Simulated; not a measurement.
One group Y is varied and pulled off as a radical: Y-Sn(N(CH3)2)3. Isolated molecules, 0 K electronic values unless said otherwise. Each species was relaxed from one start; no search for lower structures was made at this level. In the def2 sets, heavy atoms carry core potentials. Strings in code marks are SMILES.

Quantity: electronic energy of homolysis of the metal–ligand bond (relaxed doublet parts, no counterpoise, zero-point or spin–orbit term), in eV. In def2-SVP and cc-pVDZ the basis set superposition error makes bonds too strong.

A: 2,2,2-trifluoroethyl: `C[N](C)[Sn]([CH2]C(F)(F)F)([N](C)C)[N](C)C`
B: n-butyl: `CCC[CH2][Sn]([N](C)C)([N](C)C)[N](C)C`
C: tert-butyl: `C[N](C)[Sn]([N](C)C)([N](C)C)[C](C)(C)C`
D: ethyl: `C[CH2][Sn]([N](C)C)([N](C)C)[N](C)C`
E: isopropyl: `C[CH](C)[Sn]([N](C)C)([N](C)C)[N](C)C`
F: methyl: `C[N](C)[Sn]([CH3])([N](C)C)[N](C)C`

Problem. Order them by electronic energy of homolysis of the metal–ligand bond (relaxed doublet parts, no counterpoise, zero-point or spin–orbit term) (lowest first) at the level CAM-B3LYP-D3(BJ)/def2-SVP // PBE0-D3(BJ)/def2-SVP.

Solution. C (2.21 eV), E (2.37 eV), D (2.53 eV), B (2.58 eV), F (2.74 eV), A (2.88 eV)
